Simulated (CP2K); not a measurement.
# AM1 run of BPH4 (SMILES BP)

Aim: the vertical ionisation energy of BPH4 at AM1, from 2 runs. 

The calculation is run with CP2K 2026.2.

6 further runs of the same task are left out: 1 that didn't finish, 5 set aside as unsound or not needed.

## 1. Starting point

BPH4: 6 atoms, total charge 0, spin state singlet. As SMILES, `BP`. Geometry: relaxed at GFN2-xTB.

Bond lengths: B1–P2 1.841 Å, B1–H3 1.169 Å, B1–H4 1.169 Å, P2–H5 1.378 Å, P2–H6 1.378 Å. Angles: B1–P2–H5 103.7°, B1–P2–H6 103.7°, P2–B1–H3 119.5°, P2–B1–H4 119.5°, H5–P2–H6 96.8°, H3–B1–H4 120.3°.

## 2. A single-point energy at AM1

File gas.inp:

```
&GLOBAL
  PROJECT_NAME gas
  RUN_TYPE ENERGY
  PRINT_LEVEL MEDIUM
&END GLOBAL

&FORCE_EVAL
  METHOD Quickstep
  &DFT
    CHARGE 0
    MULTIPLICITY 1
    &QS
      METHOD AM1
      EPS_DEFAULT 1.0E-10
      &SE
        &COULOMB
          CUTOFF [angstrom] 50
          RC_RANGE [angstrom] 0
        &END COULOMB
        &EXCHANGE
          CUTOFF [angstrom] 50
          RC_RANGE [angstrom] 0
        &END EXCHANGE
      &END SE
    &END QS
    ! no periodic images
    &POISSON
      PERIODIC NONE
      POISSON_SOLVER ANALYTIC
    &END POISSON
    ! self-consistent field
    &SCF
      SCF_GUESS ATOMIC
      EPS_SCF 1.0E-06
      MAX_SCF 100
      ADDED_MOS 4
      &DIAGONALIZATION
        ALGORITHM STANDARD
      &END DIAGONALIZATION
      &MIXING
        METHOD DIRECT_P_MIXING
        ALPHA 0.4
      &END MIXING
    &END SCF
    &PRINT
      &MOMENTS
        PERIODIC F
        REFERENCE COM
        MAX_MOMENT 1
      &END MOMENTS
      &MO ON
        ENERGIES T
        OCCUPATION_NUMBERS T
        NDIGITS 6
        &EACH
          QS_SCF 0
        &END EACH
        ADD_LAST NUMERIC
      &END MO
      &HIRSHFELD OFF
      &END HIRSHFELD
    &END PRINT
  &END DFT
  ! atoms, cell and kinds
  &SUBSYS
    &CELL
      ABC [angstrom] 11.5 13.1 11.9
      PERIODIC NONE
    &END CELL
    &COORD
      UNIT bohr
      B      0.0050267    -1.6402067     0.2246506
      P      0.7157149     1.7551209     0.4906296
      H     -1.4691865    -2.5533790     1.5929068
      H      1.2457642    -2.9118223    -1.0883500
      H      1.1321538     2.4926432    -1.9723450
      H     -1.6294541     2.8576438     0.7525078
    &END COORD
    &TOPOLOGY
      &CENTER_COORDINATES
      &END CENTER_COORDINATES
    &END TOPOLOGY
  &END SUBSYS
&END FORCE_EVAL
```

Run with:

```
$ OMP_NUM_THREADS=1 cp2k.psmp gas.inp > gas.out
```

What it wrote:

```text
CP2K| version string:                                       CP2K version 2026.2
[...]
 GLOBAL| Method name                                                        CP2K
[...]
 GLOBAL| Run type                                                         ENERGY
[...]
                             - Atoms:                                          6
[...]
                             - Spherical basis functions:                     12
[...]
 Number of electrons:                                                         12
[...]
     1 P_Mix/Diag. 0.40E+00    0.0     0.93858052        -6.4302488991 -6.43E+00
[...]
    17 DIIS/Diag.  0.18E-06    0.0     0.00000035        -9.2233403936 -5.88E-12
  *** SCF run converged in    17 steps ***
  Core-core repulsion energy [eV]:                            347.87914259540611
  Core Hamiltonian energy [eV]:                              -356.98927383261451
  Two-electron integral energy [eV]:                         -483.73944930551403
  Electronic energy [eV]:                                    -598.85899848537156
  Total energy [eV]:                                         -250.97985588996542
  Atomic reference energy [eV]:                               251.93876759708019
  Heat of formation [kcal/mol]:                                22.11303104049988
[...]
 SE_DIPOLE| Moment [Debye]          1.94897673       0.88112601       1.85701087
 SE_DIPOLE| Derivative [a.u.]       0.00000000       0.00000000       0.00000000
 ENERGY| Total FORCE_EVAL ( QS ) energy [hartree]             -9.223340393601278
[...]
```

It took 0.26 s on 1 thread of Arm Neoverse V1, shared host.

## 3. The doublet cation at the same level

File qs.inp:

```
&GLOBAL
   PROJECT_NAME qs
   RUN_TYPE ENERGY
   PRINT_LEVEL MEDIUM
&END GLOBAL

&FORCE_EVAL
   METHOD Quickstep
   &DFT
      CHARGE 1
      MULTIPLICITY 2
      UNRESTRICTED_KOHN_SHAM T
      &QS
         METHOD AM1
         EPS_DEFAULT 1.0E-10
         &SE
            &COULOMB
               CUTOFF [angstrom] 50
               RC_RANGE [angstrom] 0
            &END COULOMB
            &EXCHANGE
               CUTOFF [angstrom] 50
               RC_RANGE [angstrom] 0
            &END EXCHANGE
         &END SE
      &END QS
      ! cluster boundary conditions
      &POISSON
         PERIODIC NONE
         POISSON_SOLVER ANALYTIC
      &END POISSON
      ! self-consistent field
      &SCF
         SCF_GUESS ATOMIC
         EPS_SCF 1.0E-06
         MAX_SCF 80
         ADDED_MOS 4
         &DIAGONALIZATION
            ALGORITHM STANDARD
         &END DIAGONALIZATION
         &MIXING
            METHOD DIRECT_P_MIXING
            ALPHA 0.4
         &END MIXING
      &END SCF
      &PRINT
         &MOMENTS
            PERIODIC F
            REFERENCE COM
            MAX_MOMENT 1
         &END MOMENTS
         &MO ON
            ENERGIES T
            OCCUPATION_NUMBERS T
            NDIGITS 6
            &EACH
               QS_SCF 0
            &END EACH
            ADD_LAST NUMERIC
         &END MO
         &HIRSHFELD OFF
         &END HIRSHFELD
      &END PRINT
   &END DFT
   &SUBSYS
      &CELL
         ABC [angstrom] 11.5 13.1 11.9
         PERIODIC NONE
      &END CELL
      &COORD
         UNIT bohr
         B      0.0050267    -1.6402067     0.2246506
         P      0.7157149     1.7551209     0.4906296
         H     -1.4691865    -2.5533790     1.5929068
         H      1.2457642    -2.9118223    -1.0883500
         H      1.1321538     2.4926432    -1.9723450
         H     -1.6294541     2.8576438     0.7525078
      &END COORD
      &TOPOLOGY
         &CENTER_COORDINATES
         &END CENTER_COORDINATES
      &END TOPOLOGY
   &END SUBSYS
&END FORCE_EVAL
```

Run with:

```
$ OMP_NUM_THREADS=1 cp2k.psmp -i qs.inp -o qs.out
```

What it wrote:

```text
CP2K| version string:                                       CP2K version 2026.2
[...]
 GLOBAL| Method name                                                        CP2K
[...]
 GLOBAL| Run type                                                         ENERGY
[...]
                             - Atoms:                                          6
[...]
                             - Spherical basis functions:                     12
[...]
 Number of electrons:                                                          6
[...]
     1 P_Mix/Diag. 0.40E+00    0.0     0.46718222        -6.0930570999 -6.09E+00
[...]
    20 DIIS/Diag.  0.15E-06    0.0     0.00000045        -8.8584956219 -9.13E-12
  *** SCF run converged in    20 steps ***
  Core-core repulsion energy [eV]:                            347.87914259540611
  Core Hamiltonian energy [eV]:                              -323.16955819739593
  Two-electron integral energy [eV]:                         -531.52301831542638
  Electronic energy [eV]:                                    -588.93106735510901
  Total energy [eV]:                                         -241.05192475970301
  Atomic reference energy [eV]:                               251.93876759708019
  Heat of formation [kcal/mol]:                               251.05657988087003
[...]
 SE_DIPOLE| Moment [Debye]          0.62216866      -0.29789074       0.67055890
 SE_DIPOLE| Derivative [a.u.]       0.00000000       0.00000000       0.00000000
 ENERGY| Total FORCE_EVAL ( QS ) energy [hartree]             -8.858495621920532
[...]
```

It took 0.28 s on 1 thread of Arm Neoverse V1, shared host.

## 4. What came out

At AM1:

```
                                          quantity           value
                        singlet BPH4: total energy     -9.22334 Eh
                       singlet BPH4: dipole moment          2.83 D
                         singlet BPH4: HOMO energy       -10.08 eV
                         singlet BPH4: LUMO energy         0.79 eV
                       singlet BPH4: HOMO–LUMO gap        10.88 eV
                   singlet BPH4: heat of formation   22.1 kcal/mol
                      doublet cation: total energy     -8.85850 Eh
doublet cation: HOMO energy (highest over α and β)       -16.98 eV
 doublet cation: LUMO energy (lowest over α and β)        -9.77 eV
                 doublet cation: heat of formation  251.1 kcal/mol
vertical ionisation energy (to the doublet cation)        9.928 eV
```

In words: The vertical ionisation energy comes to 9.93 eV (229 kcal/mol).
